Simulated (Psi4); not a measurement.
# HNC (hydrogen isocyanide): B3LYP/aug-pcseg-0 (sweep point 1)

What is the vertical electron affinity of HNC (hydrogen isocyanide) at B3LYP/aug-pcseg-0 (sweep point 1)? 

The calculation is run with Psi4 1.11.

**1. The system as given**

The species is HNC (3 atoms), meant as a singlet with charge 0. SMILES: `[C-]#[NH+]`. The coordinates come from a PBE0-D4/def2-TZVP relaxation.

Bond lengths: C1–N2 1.163 Å, N2–H3 0.997 Å. Angles: C1–N2–H3 180.0°.

**2. The energy at B3LYP/aug-pcseg-0 (sweep point 1)**

Input file chn.dat:

```
memory 1.6 GB

molecule molecule1 {
  0 1
  C     -1.17818755     1.66961083    -0.45644445
  N      0.05935630    -0.08328023     0.02305466
  H      1.11883125    -1.58633060     0.43338979
  units bohr
  symmetry c1
}

set {
  puream               true
  scf_type             pk
  dft_radial_points    99
  dft_spherical_points 590
}

energy("b3lyp/aug-pcseg-0")
```

Run with:

```bash
$ psi4 -n 1 chn.dat chn.out
```

chn.out:

```text
[...]
  Running in c1 symmetry.
[...]
  Nuclear repulsion =   24.287414512054756
[...]
  Multiplicity = 1
[...]
  Nalpha       = 7
  Nbeta        = 7
[...]
    Number of basis functions: 29
[...]
   @RKS iter   1:   -93.01755222364673   -3.65686e-01   2.06620e-02 DIIS/ADIIS
[...]
   @RKS iter   7:   -93.16867314067505   -9.04478e-10   1.02262e-07 DIIS
[...]
    Orbital Energies [Eh]
    ---------------------
    Doubly Occupied:
       1A    -14.388252     2A    -10.259413     3A     -0.986778
       4A     -0.689858     5A     -0.404080     6A     -0.404080
       7A     -0.328886
[...]
  @RKS Final Energy:   -93.16867314067505
   => Energetics <=
    Nuclear Repulsion Energy =             24.2874145120547560
    One-Electron Energy =                -172.6873475341624555
    Two-Electron Energy =                  65.3743070476951402
    DFT Exchange-Correlation Energy =     -10.1430471662624981
    Empirical Dispersion Energy =           0.0000000000000000
    VV10 Nonlocal Energy =                  0.0000000000000000
    Total Energy =                        -93.1686731406750539
[...]
 Multipole Moments:
 ------------------------------------------------------------------------------------
     Multipole            Electronic (a.u.)      Nuclear  (a.u.)        Total (a.u.)
 ------------------------------------------------------------------------------------
 L = 1.  Multiply by 2.5417464519 to convert [e a0] to [Debye]
 Dipole X            :         -0.0966898            0.8312849            0.7345951
 Dipole Y            :          0.1282968           -1.1052905           -0.9769937
 Dipole Z            :         -0.0000000           -0.0000000           -0.0000000
 Magnitude           :                                                    1.2223529
[...]
```

Run time: 5.1 s. Hardware: 1 thread of Intel Xeon at 2.70GHz, shared host; peak memory 0.35 GiB.

**3. The doublet anion**

Input file chn.dat:

```
memory 1600 MB

molecule geom {
  -1 2
  C     -1.17818755     1.66961083    -0.45644445
  N      0.05935630    -0.08328023     0.02305466
  H      1.11883125    -1.58633060     0.43338979
  units au
  symmetry c1
}

set basis aug-pcseg-0
set reference uks
set puream true
set scf_type pk
set dft_radial_points 99
set dft_spherical_points 590
set maxiter 100

e, wfn = energy('b3lyp', return_wfn=True)
```

Run with:

```bash
$ psi4 -i chn.dat -o chn.out -n 1
```

chn.out:

```text
[...]
  Running in c1 symmetry.
[...]
  Nuclear repulsion =   24.287414512054756
[...]
  Multiplicity = 2
[...]
  Nalpha       = 8
  Nbeta        = 7
[...]
    Number of basis functions: 29
[...]
   @UKS iter   1:   -92.69678253814762   -4.49166e-02   2.89544e-02 DIIS/ADIIS
[...]
   @UKS iter  11:   -93.14565863754801   -1.92954e-09   2.42060e-07 DIIS
[...]
   @S^2 Observed:                7.500569706E-01
[...]
    Orbital Energies [Eh]
    ---------------------
    Alpha Occupied:
       1A    -14.229278     2A    -10.104520     3A     -0.830757
       4A     -0.518961     5A     -0.248651     6A     -0.248651
       7A     -0.188772     8A      0.076784
    Alpha Virtual:
       9A      0.134980    10A      0.134980    11A      0.158456
      12A      0.205026    13A      0.211296    14A      0.211296
      15A      0.267671    16A      0.316159    17A      0.316159
      18A      0.331801    19A      0.428376    20A      0.662059
      21A      0.897060    22A      1.007209    23A      1.009532
      24A      1.009534    25A      1.224768    26A      1.386233
[...]
  @UKS Final Energy:   -93.14565863754801
   => Energetics <=
    Nuclear Repulsion Energy =             24.2874145120547560
    One-Electron Energy =                -174.8497224162365171
    Two-Electron Energy =                  67.6457422422336521
    DFT Exchange-Correlation Energy =     -10.2290929755999063
    Empirical Dispersion Energy =           0.0000000000000000
    VV10 Nonlocal Energy =                  0.0000000000000000
    Total Energy =                        -93.1456586375480100
[...]
 Multipole Moments:
 ------------------------------------------------------------------------------------
     Multipole            Electronic (a.u.)      Nuclear  (a.u.)        Total (a.u.)
 ------------------------------------------------------------------------------------
 L = 1.  Multiply by 2.5417464519 to convert [e a0] to [Debye]
 Dipole X            :         -2.9349854            0.8312849           -2.1037005
 Dipole Y            :          3.9030618           -1.1052905            2.7977712
 Dipole Z            :          0.0000000           -0.0000000            0.0000000
 Magnitude           :                                                    3.5004399
[...]
```

It took 10 s on 1 thread of Intel Xeon at 2.70GHz, shared host; peak memory 0.35 GiB.

**4. Summary of results**

Level: B3LYP/aug-pcseg-0 (sweep point 1).

| quantity | value |
| --- | --- |
| singlet HNC: total energy | -93.16867 Eh |
| singlet HNC: dipole moment | 3.11 D |
| singlet HNC: HOMO energy | -8.95 eV |
| singlet HNC: LUMO energy | -0.33 eV |
| singlet HNC: HOMO–LUMO gap | 8.62 eV |
| doublet anion: total energy | -93.14566 Eh |
| doublet anion: HOMO energy (highest over α and β) | 2.09 eV |
| doublet anion: LUMO energy (lowest over α and β) | 3.66 eV |
| doublet anion: ⟨S²⟩ | 0.750 |
| vertical electron affinity (to the doublet anion) | -0.626 eV |

In words: The anion lies 0.63 eV (14.4 kcal/mol) above the neutral: the electron isn't bound at this level, and such a value depends on the basis. The HOMO (doublet anion) lies at positive energy, 2.09 eV; only total energies tell whether the electron is bound.
